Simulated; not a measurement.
# BH3O2: molecular dynamics, part 2 of 2

The plan is to follow the molecule's vibrations and see whether its bonds hold. The start is relaxed first. Runs: 250 steps of 0.5 fs at constant energy, with velocities drawn for 100 K; 250 steps of 0.25 fs under a Nosé-Hoover thermostat at 700 K. SMILES of the start: OBO.

RKS B3LYP-D4/def2-SVP.

### Step 8. Run 2

250 steps of 0.25 fs under a Nosé-Hoover thermostat at 700 K, starting from the last frame of an earlier run, with new velocities.

input.yaml

```yaml
crystal:
  periodic: [false, false, false]
  atoms:
    - { symbol: B, position_ang: [0.045587, -0.17888, 0.058069] }
    - { symbol: H, position_ang: [-0.141434, 0.168276, 1.174724] }
    - { symbol: O, position_ang: [1.312974, -0.253047, -0.35823] }
    - { symbol: H, position_ang: [1.349646, -0.511039, -1.29251] }
    - { symbol: O, position_ang: [-0.956462, -0.53134, -0.79301] }
    - { symbol: H, position_ang: [-1.82296, -0.510509, -0.390202] }
basis:
  gaussian: { orbitals: def2-SVP }
hamiltonian:
  xc: b3lyp
  dispersion: d4
md:
  timestep: 0.25
  n_steps: 250
  ensemble: nvt_nose_hoover
  temperature: 700.0
  initial_velocities: maxwell_boltzmann
  seed: 77083
  nose_hoover: { tau: 100.0, chain_length: 1 }
```

Launch:

```bash
$ dft run input.yaml --threads 1 --pin off --max-ram 2048MiB --backend cpu --events-out ev --progress --plain --runs-dir out
```

What it wrote, shortened:

```text
Warning: RAYON_NUM_THREADS=1 ignored (pool sized by the plan → 1); use --threads N
[...]
Functional definition: B3LYP
[...]
609 factors; integrals over basis functions are off by at most 3.1e-4 eV
[...]
mean field -4818.43508607 eV, -177.0742233603 hartree, gradient 3.7e-5 eV, S^2 0.000000; 0 other end points of the search recorded, 0 dependent functions left out
[...]
reference -4818.43526515 eV, -177.0742299414 hartree; 12, 12 occupied and 45, 45 virtual orbitals, 609 factors
md step     0: t =     0.00 fs  T =   700.0 K  F+E_penalty+E_count = -4818.52354646 eV  E_kin = 0.361928 eV  conserved = -4818.16161846 eV  (22 SCF iters)
[...]
md step    18: t =     4.50 fs  T =   414.3 K  F+E_penalty+E_count = -4818.37566859 eV  E_kin = 0.214233 eV  conserved = -4818.16152307 eV  (23 SCF iters)
[...]
md step    36: t =     9.00 fs  T =   173.9 K  F+E_penalty+E_count = -4818.25087886 eV  E_kin = 0.089905 eV  conserved = -4818.16132330 eV  (21 SCF iters)
[...]
md step    54: t =    13.50 fs  T =   388.7 K  F+E_penalty+E_count = -4818.36133191 eV  E_kin = 0.200994 eV  conserved = -4818.16147966 eV  (25 SCF iters)
[...]
md step    72: t =    18.00 fs  T =   408.8 K  F+E_penalty+E_count = -4818.37037812 eV  E_kin = 0.211343 eV  conserved = -4818.16156567 eV  (25 SCF iters)
md step    73: t =    18.25 fs  T =   392.3 K  F+E_penalty+E_count = -4818.36173553 eV  E_kin = 0.202810 eV  conserved = -4818.16154475 eV  (25 SCF iters)
md step    74: t =    18.50 fs  T =   372.0 K  F+E_penalty+E_count = -4818.35114237 eV  E_kin = 0.192330 eV  conserved = -4818.16151704 eV  (25 SCF iters)
```

### Step 9. More of the same log: dynamics from the last frame of an earlier run

Output, continued, shortened:

```text
md step    75: t =    18.75 fs  T =   348.8 K  F+E_penalty+E_count = -4818.33902199 eV  E_kin = 0.180323 eV  conserved = -4818.16148465 eV  (25 SCF iters)
[...]
md step    99: t =    24.75 fs  T =   336.6 K  F+E_penalty+E_count = -4818.33119357 eV  E_kin = 0.174022 eV  conserved = -4818.16148720 eV  (25 SCF iters)
[...]
md step   123: t =    30.75 fs  T =   709.7 K  F+E_penalty+E_count = -4818.51993267 eV  E_kin = 0.366937 eV  conserved = -4818.16164558 eV  (25 SCF iters)
[...]
md step   147: t =    36.75 fs  T =   408.6 K  F+E_penalty+E_count = -4818.35931118 eV  E_kin = 0.211266 eV  conserved = -4818.16143823 eV  (22 SCF iters)
[...]
md step   170: t =    42.50 fs  T =   392.0 K  F+E_penalty+E_count = -4818.34724367 eV  E_kin = 0.202695 eV  conserved = -4818.16149791 eV  (22 SCF iters)
md step   171: t =    42.75 fs  T =   418.2 K  F+E_penalty+E_count = -4818.36065046 eV  E_kin = 0.216250 eV  conserved = -4818.16155252 eV  (22 SCF iters)
```

### Step 10. The output, continued: dynamics from the last frame of an earlier run

Output, continued, shortened:

```text
md step   172: t =    43.00 fs  T =   441.0 K  F+E_penalty+E_count = -4818.37223630 eV  E_kin = 0.228008 eV  conserved = -4818.16159669 eV  (25 SCF iters)
[...]
md step   191: t =    47.75 fs  T =   220.6 K  F+E_penalty+E_count = -4818.25437172 eV  E_kin = 0.114048 eV  conserved = -4818.16131782 eV  (21 SCF iters)
[...]
md step   210: t =    52.50 fs  T =   270.2 K  F+E_penalty+E_count = -4818.27708849 eV  E_kin = 0.139729 eV  conserved = -4818.16148980 eV  (24 SCF iters)
[...]
md step   229: t =    57.25 fs  T =   544.0 K  F+E_penalty+E_count = -4818.41457771 eV  E_kin = 0.281291 eV  conserved = -4818.16164560 eV  (25 SCF iters)
[...]
md step   248: t =    62.00 fs  T =   425.9 K  F+E_penalty+E_count = -4818.34696282 eV  E_kin = 0.220202 eV  conserved = -4818.16134158 eV  (22 SCF iters)
md step   249: t =    62.25 fs  T =   438.2 K  F+E_penalty+E_count = -4818.35299080 eV  E_kin = 0.226542 eV  conserved = -4818.16135203 eV  (22 SCF iters)
[...]
md step   250: t =    62.50 fs  T =   452.0 K  F+E_penalty+E_count = -4818.35983652 eV  E_kin = 0.233708 eV  conserved = -4818.16136607 eV  (23 SCF iters)
Total energy: -4818.36002046 eV, -177.0714647502 hartree
Atom 0 at     0.054238    -0.211660     0.045222 Å, force    -0.523897     0.987762     0.828786 eV/Å
Atom 1 at    -0.104387     0.260214     1.233600 Å, force    -0.149488    -0.742559    -1.298355 eV/Å
Atom 2 at     1.345885    -0.230648    -0.347722 Å, force    -0.303720    -0.609728    -0.963004 eV/Å
Atom 3 at     1.381575    -0.584852    -1.262031 Å, force     0.274803     0.230736     0.414868 eV/Å
Atom 4 at    -1.002164    -0.536605    -0.810792 Å, force     0.651479     0.279709     1.753199 eV/Å
Atom 5 at    -1.781683    -0.449051    -0.226323 Å, force     0.050823    -0.145921    -0.735493 eV/Å
Dipole moment:    -0.235593    -0.105494    -0.101889 e Å
```

It took 3.3 min on 1 thread of AMD EPYC 7R43 (Zen 3), shared host; peak memory 0.11 GiB.

### Step 11. Frames and traces

The trajectory, every 18 steps (energies from step 0):

```
time (fs)  T (K)  potential energy change (meV/atom)  conserved energy change (meV/atom)
      0.0    700                                 0.0                                0.00
      4.5    414                                24.6                                0.02
      9.0    174                                45.4                                0.05
     13.5    389                                27.0                                0.02
     18.0    409                                25.5                                0.01
     22.5    180                                45.5                                0.05
     27.0    405                                26.4                                0.04
     31.5    679                                 3.4                                0.01
     36.0    400                                28.0                                0.04
     40.5    260                                40.6                                0.06
     45.0    414                                27.8                                0.02
     49.5    258                                41.8                                0.04
     54.0    200                                47.3                                0.07
     58.5    503                                22.0                                0.03
     62.5    452                                27.3                                0.04
```

time (fs), T (K) and a bar:
```
      0.0        700 ##############################
      2.8        455 ################
      5.5        354 ###########
      8.2        165 #
     10.8        281 #######
     13.5        389 #############
     16.2        405 ##############
     19.0        324 #########
     21.8        156 
     24.5        320 #########
     27.2        413 ##############
     30.0        683 #############################
     32.5        579 #######################
     35.2        400 #############
     38.0        404 ##############
     40.8        257 ######
     43.5        471 #################
     46.2        293 ########
     49.0        239 #####
     51.8        310 #########
     54.2        209 ###
     57.0        535 #####################
     59.8        423 ###############
     62.5        452 ################
```

### Step 12. Frames from the trajectory

Positions (Å) and forces (eV/Å):

```xyz
6
time_fs=7.8 T=177 dE=0.2711
B     0.039   -0.160    0.105   -0.256   -0.338    0.729
H     0.070    0.165    1.348   -0.923   -0.237   -1.461
O     1.267   -0.256   -0.381    2.077    0.263    0.213
H     1.348   -0.578   -1.280   -0.211   -0.075   -0.379
O    -0.919   -0.539   -0.805   -0.089    0.348    0.610
H    -1.829   -0.479   -0.531   -0.599    0.038    0.288
6
time_fs=15.5 T=375 dE=0.1702
B     0.024   -0.168    0.141    0.978   -0.824   -2.931
H    -0.179    0.162    1.222   -0.174    0.485    1.356
O     1.285   -0.254   -0.404    0.020    0.376    1.627
H     1.233   -0.621   -1.287   -0.054   -0.080   -0.455
O    -0.904   -0.534   -0.793   -0.239    0.001    0.019
H    -1.833   -0.444   -0.605   -0.532    0.042    0.384
6
time_fs=23.5 T=244 dE=0.2400
B     0.039   -0.196    0.101   -0.491    0.950    0.873
H    -0.403    0.222    1.198    1.181   -0.301   -0.457
O     1.311   -0.247   -0.394   -0.570    0.008    1.028
H     1.134   -0.594   -1.274    0.578   -0.127   -0.632
O    -0.919   -0.530   -0.781   -0.397   -0.554   -1.114
H    -1.830   -0.410   -0.522   -0.301    0.024    0.302
6
time_fs=31.2 T=695 dE=0.0118
B     0.044   -0.192    0.064   -0.169    0.433    0.437
H    -0.140    0.234    1.212   -0.058   -0.335   -0.550
O     1.317   -0.246   -0.364    0.341   -0.075   -0.188
H     1.343   -0.522   -1.292    0.153   -0.052   -0.015
O    -0.961   -0.540   -0.796   -0.126    0.161    0.576
H    -1.804   -0.396   -0.347   -0.142   -0.131   -0.261
6
time_fs=39.0 T=355 dE=0.1936
B     0.046   -0.174    0.030   -0.002   -0.827   -1.195
H     0.040    0.160    1.152   -0.998    0.344    0.988
O     1.334   -0.249   -0.344    0.889    0.119   -0.575
H     1.633   -0.450   -1.243   -0.533   -0.119    0.020
O    -1.007   -0.546   -0.796    0.414    0.577    1.155
H    -1.836   -0.449   -0.294    0.230   -0.094   -0.394
6
time_fs=47.0 T=242 dE=0.2578
B     0.046   -0.184   -0.023   -0.287    0.084    2.580
H    -0.216    0.140    1.221    0.596   -0.226   -1.543
O     1.376   -0.246   -0.338   -0.638    0.148   -0.455
H     1.682   -0.454   -1.240   -0.532   -0.012    0.309
O    -1.031   -0.535   -0.768    0.169   -0.170   -0.914
H    -1.904   -0.530   -0.341    0.693    0.176    0.023
6
time_fs=54.8 T=250 dE=0.2586
B     0.040   -0.204    0.001    0.818   -0.238   -1.019
H    -0.282    0.148    1.029    0.189    0.724    2.283
O     1.391   -0.236   -0.337   -1.784   -0.279   -0.799
H     1.510   -0.515   -1.272    0.011    0.145    0.620
O    -1.029   -0.529   -0.774    0.082   -0.471   -0.762
H    -1.869   -0.521   -0.277    0.684    0.120   -0.324
6
time_fs=62.5 T=452 dE=0.1637
B     0.054   -0.212    0.045   -0.524    0.988    0.829
H    -0.104    0.260    1.234   -0.149   -0.743   -1.298
O     1.346   -0.231   -0.348   -0.304   -0.610   -0.963
H     1.382   -0.585   -1.262    0.275    0.231    0.415
O    -1.002   -0.537   -0.811    0.651    0.280    1.753
H    -1.782   -0.449   -0.226    0.051   -0.146   -0.736
```

Reading of run 2. Against a set 700 K the second half averages 379 K with a spread of 111 K; 31 meV/atom has gone into potential energy, and a thermostat that acts over some 100 fs has not made it up in 62 fs. The conserved energy strays from its start by at most 0.07 meV/atom, 0.2 % of the mean kinetic energy, which is good for a step of 0.25 fs. The bonding pattern survives the run.

### Step 13. What came out

This closing draws on all 2 parts.

| quantity | value |
| --- | --- |
| relaxation of the start | 8 moves, 1.127 eV lower |
| run 1: length | 250 steps of 0.5 fs |
| run 1: temperature, first and last step | 100 and 53 K |
| run 1: temperature, second half | mean 50 K, from 24 to 76 K |
| run 1: potential energy, second half | +4 meV/atom from this run's first step |
| run 1: largest change of the total energy | 0.06 meV/atom |
| run 1: bonds formed or broken | 0 |
| run 2: length | 250 steps of 0.25 fs |
| run 2: temperature, first and last step | 700 and 452 K |
| run 2: temperature, second half | mean 379 K, from 200 to 695 K |
| run 2: potential energy, second half | +31 meV/atom from this run's first step |
| run 2: largest change of the conserved energy | 0.07 meV/atom |
| run 2: bonds formed or broken | 0 |

**Reading.** Mean temperatures of the second halves: 50 K, 379 K. No bond formed or broke in any run. Averages from a run of 62 fs with 6 atoms are rough. The nuclei move classically, without zero-point motion, which matters most for hydrogen.
